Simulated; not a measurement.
**C6H12 (cis-4-Methyl-2-pentene): MP2/6-31G(d) (spherical functions)**

Aim: the energy change on altering one bond length of C6H12 (cis-4-Methyl-2-pentene) at MP2/6-31G* (spherical functions), from 2 runs. 

The results are computed with an electronic-structure code.

29 further runs of the same task are left out: 29 set aside as unsound or not needed. Runs told in other sessions of the task aren't counted.

## Step 1: Starting point

C6H12 has 18 atoms, charge 0, and is taken as a singlet. As SMILES, `C/C=C\C(C)C`. Geometry: relaxed at PBE0-D4/def2-TZVP. This is one conformer, not always the lowest.

Some bond lengths: C1–C2 1.491 Å, C2–C3 1.330 Å, C3–C4 1.497 Å, C4–C5 1.526 Å, C4–C6 1.526 Å, C1–H7 1.095 Å, C1–H8 1.090 Å, C1–H9 1.095 Å, C2–H10 1.088 Å, C3–H11 1.090 Å, C4–H12 1.094 Å, C5–H13 1.093 Å, C5–H14 1.094 Å, C5–H15 1.092 Å, C6–H16 1.094 Å, C6–H17 1.092 Å. Some angles: C1–C2–C3 127.7°, C2–C3–C4 128.2°, C3–C4–C5 110.3°, C3–C4–C6 110.3°, C5–C4–C6 110.7°, C1–C2–H10 115.1°, C3–C2–H10 117.2°, C2–C1–H7 110.7°, C2–C1–H8 112.9°, C2–C1–H9 110.7°.

## Step 2: A single-point energy at MP2/6-31G(d) (spherical functions)

File in.yaml:

```yaml
crystal:
  periodic: [false, false, false]
  atoms:
    - {symbol: C, position_ang: [1.246440, -1.936650, -0.997750]}
    - {symbol: C, position_ang: [1.663220, -0.680150, -0.310810]}
    - {symbol: C, position_ang: [0.880010, 0.277490, 0.176940]}
    - {symbol: C, position_ang: [-0.615120, 0.345760, 0.164700]}
    - {symbol: C, position_ang: [-1.082920, 1.569170, -0.619110]}
    - {symbol: C, position_ang: [-1.155190, 0.380110, 1.591960]}
    - {symbol: H, position_ang: [1.670340, -1.985420, -2.005930]}
    - {symbol: H, position_ang: [0.164380, -2.034520, -1.084530]}
    - {symbol: H, position_ang: [1.621320, -2.813910, -0.460770]}
    - {symbol: H, position_ang: [2.737830, -0.546660, -0.204310]}
    - {symbol: H, position_ang: [1.364960, 1.131200, 0.650620]}
    - {symbol: H, position_ang: [-1.014530, -0.545910, -0.327910]}
    - {symbol: H, position_ang: [-2.174290, 1.634770, -0.627320]}
    - {symbol: H, position_ang: [-0.697160, 2.487970, -0.166630]}
    - {symbol: H, position_ang: [-0.733000, 1.534310, -1.652960]}
    - {symbol: H, position_ang: [-0.771760, 1.253440, 2.128650]}
    - {symbol: H, position_ang: [-0.857590, -0.510650, 2.149170]}
    - {symbol: H, position_ang: [-2.246940, 0.439640, 1.595970]}
basis:
  gaussian:
    orbitals: 6-31G_st_-spherical.json
magnetization:
  spin_polarized: false
correlation:
  method: mp2
  frozen_orbitals: {C: 1, H: 0}
accuracy: high
```

The basis set 6-31G* is read from a file made from the Basis Set Exchange's data (not shown).

Command:

```bash
$ dft run in.yaml --threads 1 --pin off --max-ram 3480MiB --events-out events.jsonl --progress --plain --runs-dir runs
```

Log:

```text
Warning: RAYON_NUM_THREADS=1 ignored (pool sized by the plan → 1); use --threads N
Functional definition: HF
  name "HF"
  exchange = exact_x
  correlation = 0
2809 factors; integrals over basis functions are off by at most 3.1e-9 eV
mean field evaluation 1: about -6368.9559 eV, gradient 3.2e1 eV
mean field evaluation 2: about -6368.9555 eV, gradient 3.2e1 eV
mean field evaluation 4: about -6372.1935 eV, gradient 3.4e0 eV
mean field evaluation 8: about -6372.2293 eV, gradient 1.0e-4 eV
mean field -6372.22925513 eV, -234.1751058738 hartree, gradient 2.0e-8 eV, S^2 0.000000; 0 other end points of the search recorded, 0 dependent functions left out
6 core orbitals not correlated: weight in the atoms' cores, before any rotation towards them, 1.000 or more for the frozen orbitals, at most 0.000 for the correlated occupied ones
reference -6372.22925513 eV, -234.1751058738 hartree; 18, 18 occupied and 84, 84 virtual orbitals, 2809 factors
second order -21.06640369 eV of doubles, -0.00000000 eV of singles
Total energy: -6393.29565882 eV, -234.9492819302 hartree
```

Wall time 8.4 s (1 thread of Arm Neoverse V1, shared host); peak memory 0.39 GiB.

## Step 3: The distorted shape

File job.yaml:

```yaml
crystal:
  periodic: [false, false, false]
  atoms:
    - {symbol: C, position_ang: [1.034505, -1.912267, -0.493695]}
    - {symbol: C, position_ang: [1.451285, -0.655767, 0.193245]}
    - {symbol: C, position_ang: [0.668075, 0.301873, 0.680995]}
    - {symbol: C, position_ang: [-0.827055, 0.370143, 0.668755]}
    - {symbol: C, position_ang: [-1.294855, 1.593553, -0.115055]}
    - {symbol: C, position_ang: [-1.367125, 0.404493, 2.096015]}
    - {symbol: H, position_ang: [1.670340, -1.985420, -2.005930]}
    - {symbol: H, position_ang: [-0.047555, -2.010137, -0.580475]}
    - {symbol: H, position_ang: [1.409385, -2.789527, 0.043285]}
    - {symbol: H, position_ang: [2.525895, -0.522277, 0.299745]}
    - {symbol: H, position_ang: [1.153025, 1.155583, 1.154675]}
    - {symbol: H, position_ang: [-1.226465, -0.521527, 0.176145]}
    - {symbol: H, position_ang: [-2.386225, 1.659153, -0.123265]}
    - {symbol: H, position_ang: [-0.909095, 2.512353, 0.337425]}
    - {symbol: H, position_ang: [-0.944935, 1.558693, -1.148905]}
    - {symbol: H, position_ang: [-0.983695, 1.277823, 2.632705]}
    - {symbol: H, position_ang: [-1.069525, -0.486267, 2.653225]}
    - {symbol: H, position_ang: [-2.458875, 0.464023, 2.100025]}
basis:
  gaussian:
    orbitals: 6-31G_st_-spherical.json
correlation:
  method: mp2
  frozen_orbitals: {C: 1, H: 0}
accuracy: high
```

The basis set 6-31G* is read from a file made from the Basis Set Exchange's data (not shown).

Command:

```bash
$ dft run job.yaml --threads 1 --pin off --max-ram 3480MiB --events-out events.jsonl --progress --plain --runs-dir runs
```

Log:

```text
Warning: RAYON_NUM_THREADS=1 ignored (pool sized by the plan → 1); use --threads N
[... 4 set-up lines as earlier in the session ...]
2811 factors; integrals over basis functions are off by at most 3.0e-9 eV
mean field evaluation 1: about -6366.6064 eV, gradient 3.2e1 eV
mean field evaluation 2: about -6366.6049 eV, gradient 3.2e1 eV
mean field evaluation 4: about -6369.9458 eV, gradient 3.6e0 eV
mean field evaluation 8: about -6369.9900 eV, gradient 1.5e-4 eV
mean field -6369.98995181 eV, -234.0928129948 hartree, gradient 1.9e-8 eV, S^2 0.000000; 0 other end points of the search recorded, 0 dependent functions left out; unrestricted orbitals would lower it
mean field evaluation 16: about -6370.0049 eV, gradient 1.9e-1 eV
6 core orbitals not correlated: weight in the atoms' cores, before any rotation towards them, 1.000 or more for the frozen orbitals, at most 0.000 for the correlated occupied ones
reference -6369.98995181 eV, -234.0928129948 hartree; 18, 18 occupied and 84, 84 virtual orbitals, 2811 factors
second order -21.24997863 eV of doubles, -0.00000000 eV of singles
Total energy: -6391.23993045 eV, -234.8737353059 hartree
```

Run time: 8.7 s. Hardware: 1 thread of Arm Neoverse V1, shared host; peak memory 0.39 GiB.

## Step 4: Outcome

At MP2/6-31G* (spherical functions), 6 core orbitals frozen:

```
                                                         quantity          value
                                        first shape: total energy  -234.94928 Eh
         first shape: correlation energy (6 core orbitals frozen)     -774.2 mEh
                                    distorted shape: total energy  -234.87374 Eh
     distorted shape: correlation energy (6 core orbitals frozen)     -780.9 mEh
energy change with the C1–H7 bond stretched from 1.095 to 1.642 Å       2.056 eV
```

In words: One bond (distorted shape) is far stretched, which a spin-restricted single reference describes badly; perturbation theory on it can break down and give far too much correlation. With the C1–H7 bond stretched from 1.095 to 1.642 Å the energy rises by 2.06 eV (47 kcal/mol). The first shape isn't relaxed at this level, so the change isn't measured from a minimum. A restricted reference can't describe the breaking bond well at this length. The restricted solution (distorted shape) is unstable to spin breaking: an unrestricted one lies lower.
